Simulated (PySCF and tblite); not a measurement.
The numbers below are computed, except where a source is named.
C3H6O2, numbered as in [CH3:1][CH2:2][C:3](=[O:4])[OH:5].

The ensemble was built from 90 distance-geometry starts (ETKDG and KDG, MMFF94s, GFN2-xTB) and rests on PBE0-D3(BJ)/def2-SVP geometries. Free energies are B3LYP-D3(BJ)/def2-TZVP (IEF-PCM, chloroform) single points with GFN2-xTB rigid-rotor and vibrational terms (modes under about 100 cm⁻¹ blended into free rotors). Symmetry numbers and mirror images are counted. Conformers within 3 kcal/mol (GFN2-xTB free energy) were kept, 8 at most. (PySCF 2.14, tblite 0.8.)

Rotational constants are equilibrium values for the commonest isotopes; dipoles come from the energy level named and are polarised by its solvent model.

Torsions listed: C1–C2–C3–O5, O4–C3–O5–H5. Of a mirror pair one member is shown.

```csv
conformer,shape,symmetry,weight %
1,"-177°, 0°",Cs,80.4
2,"-51°, 0°",C1 (pair),19.6
```

Sets of constants, in random order:

| set | A (MHz) | B (MHz) | C (MHz) | abs μa (D) | abs μb (D) | abs μc (D) |
| --- | --- | --- | --- | --- | --- | --- |
| P | 10261 | 3846 | 2898 | 0.03 | 2.02 | 0.02 |
| Q | 9215 | 3935 | 3063 | 1.66 | 1.38 | 0.49 |

(1) Match each set to its conformer.

Thermal terms of a conformer that GFN2-xTB lacks, or places elsewhere, come from the nearest GFN2-xTB minimum; such a conformer stays in the set even outside the window.

Answers

(1) P is conformer 1, Q is conformer 2.

Time and hardware: the calculation behind this (11 atoms in its input) took 56 s of wall time on one thread of Arm Neoverse V2. The host was shared, so the time is rough.
